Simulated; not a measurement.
```yaml
crystal:
  periodic: [false, false, false]
  atoms:
    - {symbol: C, position_ang: [-0.000634, -0.000202, 0.000612]}
    - {symbol: C, position_ang: [-0.534626, -2.204278, -1.280377]}
    - {symbol: C, position_ang: [0.536311, 2.204116, 1.279942]}
    - {symbol: C, position_ang: [0.265442, 1.099560, 0.636994]}
    - {symbol: C, position_ang: [-0.266492, -1.099206, -0.637170]}
basis:
  gaussian: {orbitals: x2c-TZVPPall, point_charges: [{charge: 0.50, position_ang: [3.493, -0.479, -0.289]}]}
total_charge: 1
magnetization: {spin_polarized: true, initial_magnetization: 1}
hamiltonian: {xc: {name: BLYP}, dispersion: d4}
scf: {omitted_lower_state_checks: [starts]}
```

```sh
$ dft run in.yaml --threads 4 --pin off --events-out ev --progress --plain --max-ram 3916MiB
```

Output, abridged:

```
Functional definition: BLYP
900 factors; their error is unknown
mean field evaluation 1: about -5146.6325 eV, gradient 6.1e1 eV
mean field evaluation 2: about -5012.2427 eV, gradient 1.5e2 eV
mean field evaluation 4: about -5081.9406 eV, gradient 1.1e2 eV
mean field evaluation 8: about -5165.9078 eV, gradient 7.1e0 eV
mean field evaluation 16: about -5166.1736 eV, gradient 3.4e-1 eV
mean field evaluation 32: about -5166.1777 eV, gradient 4.3e-6 eV
mean field -5166.17773669 eV, -189.8535300623 hartree, gradient 1.9e-6 eV, S^2 0.771588; 0 other end points of the search recorded, 0 dependent functions left out
reference -5166.17806744 eV, -189.8535422173 hartree; 15, 14 occupied and 140, 141 virtual orbitals, 900 factors
Total energy: -5166.37508808 eV, -189.8607825920 hartree
Relativity: scalar
Checks for a lower state left out: starts
```

Hardware: 4 threads of Arm Neoverse V2 on a shared host. Wall time 6.5 s.

DK, ANO-RCC and x2c sets are all-electron and run with scalar relativity unless a key says otherwise.
